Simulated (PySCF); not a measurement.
# C₄H₅F: core binding energies at several levels of theory, part 2 of 3

PySCF 2.14.0. Atoms count from 0. Earlier steps stand in the parts before.

### Step 6. X-ray photoelectron lines: PBE, X2C

The job: settings as JSON, then the geometry in Å.

```
{"job": {"kind": "xps", "xc": "PBE"}, "charge": 0, "multiplicity": 1}
C     -1.145122    -0.049038     0.592352
C      0.313766    -0.302339     0.284488
C      1.189697     0.762485    -0.416507
C      0.859933    -0.295027    -1.079127
F      0.928017    -0.972057    -2.195259
H     -1.258482     0.465429     1.560097
H     -1.708938    -0.993898     0.654564
H     -1.611070     0.577013    -0.184165
H      0.808110    -0.941537     1.038650
H      1.681969     1.721164    -0.289976
```

Level: delta-SCF UKS PBE, pcX-2 on the ionised atom, pcseg-1 elsewhere, spin-free X2C.

The log of the run:

```text
ground state, core basis on atom 0 (C), 126 functions
  cycle   1  E = -254.91527389  |g| = 5.24e-01
  cycle   2  E = -254.80005237  |g| = 8.54e-01
  cycle   3  E = -254.96781100  |g| = 2.32e-01
  cycle   4  E = -254.98107147  |g| = 6.13e-02
  cycle   5  E = -254.98180910  |g| = 2.04e-02
  cycle   6  E = -254.98190836  |g| = 4.17e-03
  cycle   7  E = -254.98191228  |g| = 1.20e-03
  cycle   8  E = -254.98191295  |g| = 3.08e-04
  E(ground) = -254.98214782 Eh
hole in C 1s of atom 0
  cycle   1  E = -243.78219697  |g| = 1.52e+00
  cycle   2  E = -242.76217715  |g| = 2.06e+00
  cycle   3  E = -244.25182106  |g| = 4.11e-01
  cycle   4  E = -244.29001315  |g| = 2.88e-01
  cycle   5  E = -244.32918983  |g| = 5.87e-02
  cycle   6  E = -244.33007677  |g| = 3.83e-02
  cycle   7  E = -244.33079014  |g| = 9.66e-03
  cycle   8  E = -244.33083168  |g| = 3.49e-03
  cycle   9  E = -244.33083629  |g| = 1.35e-03
  cycle  10  E = -244.33083693  |g| = 2.20e-04
  E(ion) = -244.33111070 Eh   <S^2> = 0.7605   hole on atom = 1.000   binding energy = 289.829 eV
ground state, core basis on atom 1 (C), 126 functions
  cycle   1  E = -254.98379753  |g| = 7.33e-02
  cycle   2  E = -254.98369109  |g| = 2.71e-02
  cycle   3  E = -254.98353145  |g| = 3.73e-02
  cycle   4  E = -254.98385317  |g| = 6.14e-03
  cycle   5  E = -254.98386260  |g| = 1.71e-03
  cycle   6  E = -254.98386349  |g| = 3.51e-04
  E(ground) = -254.98418163 Eh
hole in C 1s of atom 1
  cycle   1  E = -243.74410091  |g| = 1.53e+00
  cycle   2  E = -242.35032074  |g| = 2.32e+00
  cycle   3  E = -244.21047660  |g| = 4.90e-01
  cycle   4  E = -244.25755391  |g| = 3.75e-01
  cycle   5  E = -244.29930593  |g| = 9.98e-02
  cycle   6  E = -244.30258852  |g| = 4.04e-02
  cycle   7  E = -244.30331596  |g| = 1.59e-02
  cycle   8  E = -244.30343909  |g| = 3.67e-03
  cycle   9  E = -244.30344497  |g| = 9.20e-04
  cycle  10  E = -244.30344640  |g| = 3.50e-04
  E(ion) = -244.30379390 Eh   <S^2> = 0.7628   hole on atom = 1.000   binding energy = 290.628 eV
ground state, core basis on atom 2 (C), 126 functions
  cycle   1  E = -254.98496450  |g| = 7.50e-02
  cycle   2  E = -254.98448089  |g| = 4.88e-02
  cycle   3  E = -254.98391064  |g| = 6.79e-02
  cycle   4  E = -254.98503539  |g| = 1.38e-02
  cycle   5  E = -254.98508171  |g| = 1.05e-03
  cycle   6  E = -254.98508199  |g| = 3.85e-04
  E(ground) = -254.98529267 Eh
hole in C 1s of atom 2
  cycle   1  E = -243.76157657  |g| = 1.53e+00
  cycle   2  E = -242.24572468  |g| = 2.34e+00
  cycle   3  E = -244.15007355  |g| = 6.65e-01
  cycle   4  E = -244.24883295  |g| = 4.72e-01
  cycle   5  E = -244.31983893  |g| = 1.43e-01
  cycle   6  E = -244.32743350  |g| = 4.66e-02
  cycle   7  E = -244.32844776  |g| = 1.02e-02
  cycle   8  E = -244.32848780  |g| = 5.37e-03
  cycle   9  E = -244.32850195  |g| = 1.21e-03
  cycle  10  E = -244.32850299  |g| = 5.41e-04
  cycle  11  E = -244.32850303  |g| = 3.44e-04
  E(ion) = -244.32869659 Eh   <S^2> = 0.7710   hole on atom = 1.000   binding energy = 289.981 eV
ground state, core basis on atom 3 (C), 126 functions
  cycle   1  E = -254.98898681  |g| = 7.88e-02
  cycle   2  E = -254.98781524  |g| = 7.75e-02
  cycle   3  E = -254.98818113  |g| = 6.43e-02
  cycle   4  E = -254.98913075  |g| = 2.17e-02
  cycle   5  E = -254.98922193  |g| = 9.46e-04
  cycle   6  E = -254.98922259  |g| = 4.20e-04
  E(ground) = -254.98959040 Eh
hole in C 1s of atom 3
  cycle   1  E = -243.69204208  |g| = 1.53e+00
  cycle   2  E = -241.06140440  |g| = 2.82e+00
  cycle   3  E = -243.84625280  |g| = 9.47e-01
  cycle   4  E = -244.03080438  |g| = 7.30e-01
  cycle   5  E = -244.24106122  |g| = 1.37e-01
  cycle   6  E = -244.24727256  |g| = 7.77e-02
  cycle   7  E = -244.25006330  |g| = 2.52e-02
  cycle   8  E = -244.25035586  |g| = 7.04e-03
  cycle   9  E = -244.25038165  |g| = 2.25e-03
  cycle  10  E = -244.25038729  |g| = 1.06e-03
  cycle  11  E = -244.25038937  |g| = 7.36e-04
  cycle  12  E = -244.25038897  |g| = 1.64e-04
  E(ion) = -244.25066700 Eh   <S^2> = 0.7802   hole on atom = 1.000   binding energy = 292.221 eV
ground state, core basis on atom 4 (F), 126 functions
  cycle   1  E = -255.03342045  |g| = 1.41e-01
  cycle   2  E = -255.03198983  |g| = 1.07e-01
  cycle   3  E = -255.03183493  |g| = 1.07e-01
  cycle   4  E = -255.03359896  |g| = 2.66e-02
  cycle   5  E = -255.03377732  |g| = 1.24e-03
  cycle   6  E = -255.03377853  |g| = 7.41e-04
  cycle   7  E = -255.03377845  |g| = 1.21e-04
  E(ground) = -255.03409169 Eh
hole in F 1s of atom 4
  cycle   1  E = -228.67166777  |g| = 2.61e+00
  cycle   2  E = -227.20371742  |g| = 2.84e+00
  cycle   3  E = -228.68332445  |g| = 1.25e+00
  cycle   4  E = -229.29836703  |g| = 7.52e-01
  cycle   5  E = -229.57943309  |g| = 1.07e-01
  cycle   6  E = -229.57918142  |g| = 1.03e-01
  cycle   7  E = -229.58464446  |g| = 1.44e-02
  cycle   8  E = -229.58473704  |g| = 5.10e-03
  cycle   9  E = -229.58474981  |g| = 1.38e-03
  cycle  10  E = -229.58475049  |g| = 4.18e-04
  E(ion) = -229.58494078 Eh   <S^2> = 0.7552   hole on atom = 1.000   binding energy = 692.507 eV
```

Wall time 12 s (1 thread of Arm Neoverse V2, shared host); peak memory 0.48 GiB.

Binding energies by hole, beside the orbital energy of the ground state; the difference holds orbital relaxation and, for a density functional, its self-interaction error:

```csv
hole,stands for,environment,ΔSCF (eV),−ε (eV),⟨S²⟩
C1s on C0,C0,methyl carbon,289.83,268.9,0.761
C1s on C1,C1,three-membered-ring carbon,290.63,270.0,0.763
C1s on C2,C2,alkene CH,289.98,269.5,0.771
C1s on C3,C3,fully substituted alkene carbon,292.22,271.5,0.780
F1s on F4,F4,vinylic fluorine,692.51,661.7,0.755
```

### Step 7. X-ray photoelectron lines: HF, X2C

Same as in step 6 but for these lines:

```diff
@@ -1,2 +1,2 @@
-{"job": {"kind": "xps", "xc": "PBE"}, "charge": 0, "multiplicity": 1}
+{"job": {"kind": "xps", "xc": "HF"}, "charge": 0, "multiplicity": 1}
 C     -1.145122    -0.049038     0.592352
```

Level: delta-SCF UKS HF, pcX-2 on the ionised atom, pcseg-1 elsewhere, spin-free X2C.

The log of the run:

```text
ground state, core basis on atom 0 (C), 126 functions
  cycle   1  E = -253.71557865  |g| = 5.06e-01
  cycle   2  E = -253.77704340  |g| = 2.45e-01
  cycle   3  E = -253.78942561  |g| = 6.85e-02
  cycle   4  E = -253.79088949  |g| = 1.32e-02
  cycle   5  E = -253.79095708  |g| = 3.75e-03
  cycle   6  E = -253.79096616  |g| = 1.31e-03
  cycle   7  E = -253.79096749  |g| = 3.98e-04
  E(ground) = -253.79096749 Eh
hole in C 1s of atom 0
  cycle   1  E = -242.56463129  |g| = 1.49e+00
  cycle   2  E = -242.91967399  |g| = 7.54e-01
  cycle   3  E = -243.10617860  |g| = 1.05e-01
  cycle   4  E = -243.11087749  |g| = 2.31e-02
  cycle   5  E = -243.11141114  |g| = 1.50e-02
  cycle   6  E = -243.11183209  |g| = 7.80e-03
  cycle   7  E = -243.11198514  |g| = 2.61e-03
  cycle   8  E = -243.11199787  |g| = 9.99e-04
  cycle   9  E = -243.11199967  |g| = 5.33e-04
  cycle  10  E = -243.11200034  |g| = 4.14e-04
  E(ion) = -243.11200034 Eh   <S^2> = 0.7862   hole on atom = 1.000   binding energy = 290.589 eV
ground state, core basis on atom 1 (C), 126 functions
  cycle   1  E = -253.79626695  |g| = 3.02e-02
  cycle   2  E = -253.79639314  |g| = 5.33e-03
  cycle   3  E = -253.79640084  |g| = 2.51e-03
  cycle   4  E = -253.79640240  |g| = 4.76e-04
  E(ground) = -253.79640240 Eh
hole in C 1s of atom 1
  cycle   1  E = -242.52615171  |g| = 1.50e+00
  cycle   2  E = -242.82584371  |g| = 8.76e-01
  cycle   3  E = -243.07899338  |g| = 1.32e-01
  cycle   4  E = -243.08656932  |g| = 3.06e-02
  cycle   5  E = -243.08735275  |g| = 1.86e-02
  cycle   6  E = -243.08792308  |g| = 1.17e-02
  cycle   7  E = -243.08829652  |g| = 5.63e-03
  cycle   8  E = -243.08839398  |g| = 2.06e-03
  cycle   9  E = -243.08840495  |g| = 8.46e-04
  cycle  10  E = -243.08840692  |g| = 5.50e-04
  cycle  11  E = -243.08840796  |g| = 4.68e-04
  E(ion) = -243.08840796 Eh   <S^2> = 0.8032   hole on atom = 1.000   binding energy = 291.379 eV
ground state, core basis on atom 2 (C), 126 functions
  cycle   1  E = -253.79655101  |g| = 3.05e-02
  cycle   2  E = -253.79667220  |g| = 7.21e-03
  cycle   3  E = -253.79668442  |g| = 3.49e-03
  cycle   4  E = -253.79668767  |g| = 5.42e-04
  cycle   5  E = -253.79668783  |g| = 2.25e-04
  E(ground) = -253.79668783 Eh
hole in C 1s of atom 2
  cycle   1  E = -242.54321542  |g| = 1.50e+00
  cycle   2  E = -242.82307827  |g| = 9.24e-01
  cycle   3  E = -243.10337129  |g| = 1.51e-01
  cycle   4  E = -243.11361183  |g| = 4.08e-02
  cycle   5  E = -243.11496673  |g| = 2.24e-02
  cycle   6  E = -243.11626576  |g| = 1.56e-02
  cycle   7  E = -243.11716596  |g| = 1.12e-02
  cycle   8  E = -243.11779084  |g| = 7.82e-03
  cycle   9  E = -243.11815629  |g| = 3.96e-03
  cycle  10  E = -243.11826164  |g| = 1.98e-03
  cycle  11  E = -243.11827963  |g| = 9.06e-04
  cycle  12  E = -243.11828221  |g| = 4.78e-04
  E(ion) = -243.11828221 Eh   <S^2> = 0.9040   hole on atom = 1.000   binding energy = 290.574 eV
ground state, core basis on atom 3 (C), 126 functions
  cycle   1  E = -253.80186978  |g| = 3.55e-02
  cycle   2  E = -253.80205303  |g| = 1.04e-02
  cycle   3  E = -253.80207497  |g| = 5.30e-03
  cycle   4  E = -253.80208162  |g| = 5.54e-04
  cycle   5  E = -253.80208182  |g| = 2.08e-04
  E(ground) = -253.80208182 Eh
hole in C 1s of atom 3
  cycle   1  E = -242.46154038  |g| = 1.50e+00
  cycle   2  E = -242.71011553  |g| = 9.84e-01
  cycle   3  E = -243.01509973  |g| = 1.65e-01
  cycle   4  E = -243.02824830  |g| = 4.61e-02
  cycle   5  E = -243.03032485  |g| = 2.73e-02
  cycle   6  E = -243.03231021  |g| = 2.11e-02
  cycle   7  E = -243.03407744  |g| = 1.77e-02
  cycle   8  E = -243.03562643  |g| = 1.42e-02
  cycle   9  E = -243.03740826  |g| = 7.74e-03
  cycle  10  E = -243.03787874  |g| = 3.25e-03
  cycle  11  E = -243.03791855  |g| = 1.35e-03
  cycle  12  E = -243.03792458  |g| = 6.17e-04
  cycle  13  E = -243.03792525  |g| = 3.60e-04
  E(ion) = -243.03792525 Eh   <S^2> = 1.0697   hole on atom = 1.000   binding energy = 292.908 eV
ground state, core basis on atom 4 (F), 126 functions
  cycle   1  E = -253.84795539  |g| = 4.19e-02
  cycle   2  E = -253.84810530  |g| = 1.07e-02
  cycle   3  E = -253.84812394  |g| = 5.77e-03
  cycle   4  E = -253.84812935  |g| = 8.75e-04
  cycle   5  E = -253.84812977  |g| = 2.55e-04
  E(ground) = -253.84812977 Eh
hole in F 1s of atom 4
  cycle   1  E = -227.48675828  |g| = 2.56e+00
  cycle   2  E = -228.12024401  |g| = 1.21e+00
  cycle   3  E = -228.37987992  |g| = 1.32e-01
  cycle   4  E = -228.38530525  |g| = 6.30e-02
  cycle   5  E = -228.38709477  |g| = 1.35e-02
  cycle   6  E = -228.38730204  |g| = 5.94e-03
  cycle   7  E = -228.38734785  |g| = 2.81e-03
  cycle   8  E = -228.38736832  |g| = 2.09e-03
  cycle   9  E = -228.38738513  |g| = 1.94e-03
  cycle  10  E = -228.38740110  |g| = 1.90e-03
  cycle  11  E = -228.38742915  |g| = 1.86e-03
  cycle  12  E = -228.38747550  |g| = 1.82e-03
  cycle  13  E = -228.38754933  |g| = 1.75e-03
  cycle  14  E = -228.38774209  |g| = 1.30e-03
  cycle  15  E = -228.38779691  |g| = 7.81e-04
  cycle  16  E = -228.38775389  |g| = 1.33e-03
  cycle  17  E = -228.38779618  |g| = 5.46e-04
  cycle  18  E = -228.38779760  |g| = 1.67e-04
  E(ion) = -228.38779760 Eh   <S^2> = 0.8356   hole on atom = 1.000   binding energy = 692.811 eV
```

It took 10 s on 1 thread of Arm Neoverse V2, shared host; peak memory 0.48 GiB.

Binding energies by hole, beside the orbital energy of the ground state; the difference holds orbital relaxation and, for a density functional, its self-interaction error:

```
     hole  stands for                      environment          ΔSCF (eV)  −ε (eV)   ⟨S²⟩
C1s on C0          C0                    methyl carbon             290.59    305.5  0.786
C1s on C1          C1       three-membered-ring carbon             291.38    306.7  0.803
C1s on C2          C2                        alkene CH  290.57 (doubtful)    306.2  0.904
C1s on C3          C3  fully substituted alkene carbon  292.91 (doubtful)    308.6  1.070
F1s on F4          F4                 vinylic fluorine             692.81    717.3  0.836
```

Doubtful: the ion did not converge, its hole moved, or its ⟨S²⟩ is well above 0.75.

### Step 8. Core holes by ΔSCF: SCAN, X2C

Same as in step 7 but for these lines:

```diff
@@ -1,2 +1,2 @@
-{"job": {"kind": "xps", "xc": "HF"}, "charge": 0, "multiplicity": 1}
+{"job": {"kind": "xps", "basis": "pcX-1"}, "charge": 0, "multiplicity": 1}
 C     -1.145122    -0.049038     0.592352
```

With the program's defaults for keys left out, this is: delta-SCF UKS SCAN, pcX-1 on the ionised atom, pcseg-1 elsewhere, spin-free X2C.

The log of the run:

```text
ground state, core basis on atom 0 (C), 105 functions
  cycle   1  E = -255.09565814  |g| = 4.87e-01
  cycle   2  E = -255.04832952  |g| = 6.54e-01
  cycle   3  E = -255.14387155  |g| = 1.51e-01
  cycle   4  E = -255.14937465  |g| = 5.37e-02
  cycle   5  E = -255.14997688  |g| = 1.89e-02
  cycle   6  E = -255.15005443  |g| = 4.51e-03
  cycle   7  E = -255.15005692  |g| = 1.87e-03
  cycle   8  E = -255.15005754  |g| = 6.22e-04
  cycle   9  E = -255.15005945  |g| = 1.20e-04
  E(ground) = -255.15424942 Eh
hole in C 1s of atom 0
  cycle   1  E = -243.91608685  |g| = 1.50e+00
  cycle   2  E = -243.27514875  |g| = 1.78e+00
  cycle   3  E = -244.40832989  |g| = 3.69e-01
  cycle   4  E = -244.44913574  |g| = 1.94e-01
  cycle   5  E = -244.46713209  |g| = 5.08e-02
  cycle   6  E = -244.46793161  |g| = 2.91e-02
  cycle   7  E = -244.46835129  |g| = 7.68e-03
  cycle   8  E = -244.46837914  |g| = 3.91e-03
  cycle   9  E = -244.46838663  |g| = 1.85e-03
  cycle  10  E = -244.46838862  |g| = 6.28e-04
  cycle  11  E = -244.46838862  |g| = 2.14e-04
  E(ion) = -244.47224989 Eh   <S^2> = 0.7675   hole on atom = 1.000   binding energy = 290.672 eV
ground state, core basis on atom 1 (C), 105 functions
  cycle   1  E = -255.15106493  |g| = 4.45e-02
  cycle   2  E = -255.15078335  |g| = 5.42e-02
  cycle   3  E = -255.15149679  |g| = 4.72e-03
  cycle   4  E = -255.15149686  |g| = 4.78e-03
  cycle   5  E = -255.15150112  |g| = 7.40e-04
  cycle   6  E = -255.15150213  |g| = 3.87e-04
  E(ground) = -255.15527760 Eh
hole in C 1s of atom 1
  cycle   1  E = -243.87449436  |g| = 1.51e+00
  cycle   2  E = -242.91686752  |g| = 2.02e+00
  cycle   3  E = -244.35601993  |g| = 4.64e-01
  cycle   4  E = -244.41239126  |g| = 2.89e-01
  cycle   5  E = -244.43697871  |g| = 8.34e-02
  cycle   6  E = -244.43922316  |g| = 3.05e-02
  cycle   7  E = -244.43964821  |g| = 1.39e-02
  cycle   8  E = -244.43975159  |g| = 5.23e-03
  cycle   9  E = -244.43977860  |g| = 2.04e-03
  cycle  10  E = -244.43978425  |g| = 1.16e-03
  cycle  11  E = -244.43978579  |g| = 3.55e-04
  E(ion) = -244.44381117 Eh   <S^2> = 0.7767   hole on atom = 1.000   binding energy = 291.474 eV
ground state, core basis on atom 2 (C), 105 functions
  cycle   1  E = -255.15137718  |g| = 4.46e-02
  cycle   2  E = -255.15006804  |g| = 8.31e-02
  cycle   3  E = -255.15177201  |g| = 1.49e-02
  cycle   4  E = -255.15182092  |g| = 5.58e-03
  cycle   5  E = -255.15182913  |g| = 1.44e-03
  cycle   6  E = -255.15182793  |g| = 3.92e-04
  E(ground) = -255.15640637 Eh
hole in C 1s of atom 2
  cycle   1  E = -243.89329467  |g| = 1.51e+00
  cycle   2  E = -242.83819436  |g| = 2.04e+00
  cycle   3  E = -244.29637061  |g| = 6.41e-01
  cycle   4  E = -244.42025170  |g| = 3.52e-01
  cycle   5  E = -244.45944355  |g| = 1.16e-01
  cycle   6  E = -244.46434751  |g| = 3.80e-02
  cycle   7  E = -244.46506104  |g| = 8.71e-03
  cycle   8  E = -244.46511745  |g| = 5.67e-03
  cycle   9  E = -244.46515044  |g| = 2.41e-03
  cycle  10  E = -244.46516397  |g| = 1.45e-03
  cycle  11  E = -244.46516545  |g| = 5.77e-04
  cycle  12  E = -244.46516577  |g| = 2.34e-04
  E(ion) = -244.46939253 Eh   <S^2> = 0.7923   hole on atom = 1.000   binding energy = 290.808 eV
ground state, core basis on atom 3 (C), 105 functions
  cycle   1  E = -255.15070388  |g| = 4.98e-02
  cycle   2  E = -255.14823015  |g| = 1.09e-01
  cycle   3  E = -255.15121810  |g| = 1.12e-02
  cycle   4  E = -255.15123792  |g| = 6.74e-03
  cycle   5  E = -255.15124522  |g| = 7.33e-04
  cycle   6  E = -255.15124514  |g| = 2.55e-04
  E(ground) = -255.15552337 Eh
hole in C 1s of atom 3
  cycle   1  E = -243.81099746  |g| = 1.51e+00
  cycle   2  E = -242.19380638  |g| = 2.34e+00
  cycle   3  E = -244.12711739  |g| = 7.18e-01
  cycle   4  E = -244.22409329  |g| = 5.86e-01
  cycle   5  E = -244.36991128  |g| = 1.25e-01
  cycle   6  E = -244.37563815  |g| = 3.74e-02
  cycle   7  E = -244.37644469  |g| = 1.10e-02
  cycle   8  E = -244.37668369  |g| = 8.19e-03
  cycle   9  E = -244.37683317  |g| = 6.35e-03
  cycle  10  E = -244.37695808  |g| = 4.66e-03
  cycle  11  E = -244.37698774  |g| = 1.28e-03
  cycle  12  E = -244.37699021  |g| = 7.27e-04
  cycle  13  E = -244.37699113  |g| = 3.46e-04
  E(ion) = -244.38142405 Eh   <S^2> = 0.8493   hole on atom = 1.000   binding energy = 293.178 eV
ground state, core basis on atom 4 (F), 105 functions
  cycle   1  E = -255.14787072  |g| = 4.44e-02
  cycle   2  E = -255.14715037  |g| = 6.37e-02
  cycle   3  E = -255.14806285  |g| = 1.76e-02
  cycle   4  E = -255.14811327  |g| = 1.26e-02
  cycle   5  E = -255.14814698  |g| = 1.52e-03
  cycle   6  E = -255.14814823  |g| = 3.89e-04
  E(ground) = -255.15442246 Eh
hole in F 1s of atom 4
  cycle   1  E = -228.76029229  |g| = 2.57e+00
  cycle   2  E = -227.78219272  |g| = 2.51e+00
  cycle   3  E = -228.93755422  |g| = 1.11e+00
  cycle   4  E = -229.46321797  |g| = 5.97e-01
  cycle   5  E = -229.64261536  |g| = 8.65e-02
  cycle   6  E = -229.64391354  |g| = 6.42e-02
  cycle   7  E = -229.64608637  |g| = 9.47e-03
  cycle   8  E = -229.64613935  |g| = 3.67e-03
  cycle   9  E = -229.64615495  |g| = 2.06e-03
  cycle  10  E = -229.64617069  |g| = 1.90e-03
  cycle  11  E = -229.64619323  |g| = 1.81e-03
  cycle  12  E = -229.64623543  |g| = 1.52e-03
  cycle  13  E = -229.64627136  |g| = 1.19e-03
  cycle  14  E = -229.64626828  |g| = 7.07e-04
  cycle  15  E = -229.64627399  |g| = 8.58e-04
  cycle  16  E = -229.64627520  |g| = 2.15e-04
  E(ion) = -229.65808886 Eh   <S^2> = 0.7736   hole on atom = 1.000   binding energy = 693.791 eV
```

Run time: 16 s. Hardware: 1 thread of Arm Neoverse V2, shared host; peak memory 0.48 GiB.

Binding energies by hole, beside the orbital energy of the ground state; the difference holds orbital relaxation and, for a density functional, its self-interaction error:

```csv
hole,stands for,environment,ΔSCF (eV),−ε (eV),⟨S²⟩
C1s on C0,C0,methyl carbon,290.67,273.3,0.768
C1s on C1,C1,three-membered-ring carbon,291.47,274.5,0.777
C1s on C2,C2,alkene CH,290.81,274.0,0.792
C1s on C3,C3,fully substituted alkene carbon,293.18,276.2,0.849
F1s on F4,F4,vinylic fluorine,693.79,667.5,0.774
```

(Continued in part 3 of 3.)
